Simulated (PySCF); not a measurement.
# HOMO energy and vertical ionisation energy

PBE0-D3(BJ)/ma-def2-TZVP single points (PySCF) on relaxed neutral molecules. The ionisation energy is the difference of two SCF energies at the neutral's structure.

```
                                                    molecule  −ε(HOMO) / eV  vertical ionisation energy / eV
                                         `B1C=CC=C1` (C4H5B)           6.64                             8.71
dimethylaluminum chloride, `[CH3][Al]([CH3])[Cl]` (C2H6AlCl)           7.96                             9.89
                                `C=[CH][AlH][Br]` (C2H4AlBr)           8.16                            10.10
                                     dibromine, `BrBr` (Br2)           8.17                            10.60
                         bromine monochloride, `ClBr` (BrCl)           8.46                            11.03
           trimethylsilyl fluoride, `C[Si](C)(C)F` (C3H9FSi)           8.64                            10.64
                                  `O=C(O)C(F)(F)F` (C2HF3O2)           9.24                            11.70
                           methylene fluoride, `FCF` (CH2F2)           9.86                                ?
                       tetrafluoromethane, `FC(F)(F)F` (CF4)          12.66                            15.54
```

**Question.** Fit a straight line to the complete rows and predict the ionisation energy of `FCF` (CH2F2).

**Answer.** IE = 0.971 + 1.15·(−ε) (8 points, rms 0.22 eV, correlation 0.993). At 9.86 this gives 12.31 eV; the calculation itself gave 12.86 eV, so the fit is off by 0.55.

(methylene fluoride) Hardware: 1 thread of Arm Neoverse V1, shared with other jobs. Command: `OMP_NUM_THREADS=1 python redox_run.py task.json out`. Structures, frequencies and single points: 43 s.
